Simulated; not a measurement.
## How the Voigt–Reuss–Hill bulk modulus of anti-La2O3-type Mg₃Sb₂ moves with the method

No measured value is used here.

```json
[
 {"level (code)": "LDA", "value (GPa)": "47.8", "cell (Å³/atom)": "24.94"},
 {"level (code)": "PBE", "value (GPa)": "41.8", "cell (Å³/atom)": "26.60"},
 {"level (code)": "PBEsol", "value (GPa)": "(withheld)", "cell (Å³/atom)": "25.76"},
 {"level (code)": "r²SCAN", "value (GPa)": "46.0", "cell (Å³/atom)": "26.18"},
 {"level (code)": "PBE0", "value (GPa)": "46.4", "cell (Å³/atom)": "26.05"}
]
```

### Question
Complete the blanks.

### Answer

- PBEsol, value (GPa): 45.0

Each level is taken at its own relaxed cell. Cutoffs and k meshes differ between the levels. The program's density-functional and Hartree–Fock values are scalar-relativistic unless marked +SOC, with PAW data made under PBE.
